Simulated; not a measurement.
in.yaml

```yaml
crystal:
  periodic: [false, false, false]
  atoms:
    - {symbol: Al, position_ang: [0.000000, 0.000000, 0.000000]}
    - {symbol: Al, position_ang: [0.000000, 0.000000, 8.474000]}
basis:
  gaussian: {orbitals: cc-pVTZ}
total_charge: 1
magnetization: {spin_polarized: true, initial_magnetization: 3}
hamiltonian: {xc: {name: revPBE}}
```

```sh
$ dft run in.yaml --threads 1 --pin off --events-out ev --progress --plain --max-ram 2393MiB
```

(1) Roughly how long does this take on 1 thread of Arm Neoverse N1, shared host, and how much host memory?

```
546 factors; their error is unknown
mean field evaluation 1: about -13178.2427 eV, gradient 2.4e0 eV
mean field evaluation 2: about -13178.3187 eV, gradient 9.3e-1 eV
mean field evaluation 4: about -13176.6489 eV, gradient 5.4e0 eV
mean field evaluation 8: about -13178.3240 eV, gradient 5.9e-3 eV
mean field evaluation 16: about -13178.3116 eV, gradient 7.5e-4 eV
mean field evaluation 32: about -13178.1505 eV, gradient 3.9e-5 eV
mean field evaluation 64: about -13178.6328 eV, gradient 1.2e0 eV
mean field evaluation 96: about -13178.2950 eV, gradient 5.3e-3 eV
mean field evaluation 128: about -13178.6326 eV, gradient 1.2e0 eV
mean field evaluation 160: about -13178.1707 eV, gradient 1.6e-1 eV
mean field evaluation 192: about -13178.2954 eV, gradient 6.6e-3 eV
mean field -13178.67841310 eV, -484.3074988525 hartree, gradient 2.7e-6 eV, S^2 3.751885; 13 other end points of the search recorded, 0 dependent functions left out
reference -13178.67847381 eV, -484.3075010835 hartree; 14, 11 occupied and 54, 57 virtual orbitals, 546 factors
Total energy: -13178.67847381 eV, -484.3075010835 hartree
```

Results:

(1) 28 s wall and 0.23 GiB.
